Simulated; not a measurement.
One elementary step

Start structure (C₂H₅F, singlet), relaxed at PBE0-D4/def2-TZVP:

F1  (-1.376, -1.039, -0.302)
C2  (-0.052, -0.635, -0.368)
H3  (0.555, -1.433, 0.069)
H4  (0.207, -0.537, -1.427)
C5  (0.128, 0.664, 0.368)
H6  (1.173, 0.980, 0.314)
H7  (-0.491, 1.447, -0.073)
H8  (-0.144, 0.554, 1.419)
(Å)

The step: C₂H₅F (CCF) → C₂H₄ (C=C) + HF; bonds formed: F1–H8; bonds broken: F1–C2, C5–H8. Basis: def2-TZVPP and def2-QZVPP; cores frozen in the correlated methods. Extrapolation: Hartree–Fock as exp(−7.88 √X), correlation as X^−2.97. Energies below are by CCSD(T) at an estimated basis limit (MP2 extrapolated from triple and quadruple zeta, plus CCSD(T) − MP2 in triple zeta).

What are the electronic barrier and the energy of the step, from the start structure to the end structure? (Judge from chemistry; the value comes from the calculation.)

By the calculation: Barrier 2.733 eV; step energy 0.475 eV (uphill); reverse barrier, their difference, 2.258 eV. Barrier and step energy count from the start structure, the reverse barrier from the end structure.

The saddle point: One imaginary mode of 1749i cm⁻¹.
```json
{"pair": "F1–H8", "start (Å)": "2.65", "saddle (Å)": "1.28", "end (Å)": "0.93"}
{"pair": "F1–C2", "start (Å)": "1.39", "saddle (Å)": "1.89", "end (Å)": "3.10"}
{"pair": "C5–H8", "start (Å)": "1.09", "saddle (Å)": "1.33", "end (Å)": "2.20"}
```

Zero-point energy (harmonic, PBE0-D4): ZPE is 1.851 eV at the start and 1.649 eV at the saddle, so the barrier goes from 2.733 to 2.530 eV.

First-order rate constant out of the start structure at 498 K by transition-state theory, with harmonic vibrational free energies alone and no tunnelling: ΔA‡ = 2.539 eV, so k = (kB T/h) exp(−ΔA‡/kB T) ≈ 10^-13 s⁻¹ (an order of magnitude at best: rotation, the number of equivalent paths and anharmonicity are left out).

No T1 diagnostic of these runs exceeds 0.021.

For scale, one of the runs: CCSD(T)/def2-TZVPP, 163 basis functions, launched by `dft run in.yaml --threads 2 --pin off --events-out ev --progress --plain --max-ram 4352MiB`. The run took 9.5 s on 2 CPU threads of an Intel Xeon 6975P-C (shared host), with 1.4 GiB of host memory at its peak.
